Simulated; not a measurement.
Breaking the B1–H2 bond in BH3 (SMILES B) (multiplicity 1 held, fragments rigid). Energies count from the point at 1.189 Å.
Geometry at that point (charge 0, multiplicity 1):
| atom | x (Å) | y (Å) | z (Å) |
|---|---|---|---|
| B | 0.0000 | 0.0000 | 0.0000 |
| H | -0.1273 | 1.1826 | -0.0014 |
| H | -0.9604 | -0.7015 | -0.0150 |
| H | 1.0877 | -0.4811 | 0.0164 |

R- and RO- levels are restricted; in cc, def2 and unpolarised 6-31G sets they are followed outwards from rest. U- levels take the lowest unrestricted solution at each point, which mixes spins at long bonds. Curves can end on different states.

Correlated levels freeze the cores.

Programs: an electronic-structure code.

Question: One of these levels gives 735.3 kJ/mol for the energy at R = 3.806 Å. Name it.
A) U-SCS-MP2/cc-pVDZ
B) R-HF/cc-pVDZ
C) R-MP2/cc-pVDZ

Answer: B, R-HF/cc-pVDZ. The others give 602.2 (R-MP2/cc-pVDZ), 442.3 (U-SCS-MP2/cc-pVDZ)

Doubts at one or more of the structures used: a restricted determinant that unrestricted orbitals would lower (R-HF/cc-pVDZ, R-MP2/cc-pVDZ); a spin-contaminated determinant (U-SCS-MP2/cc-pVDZ).
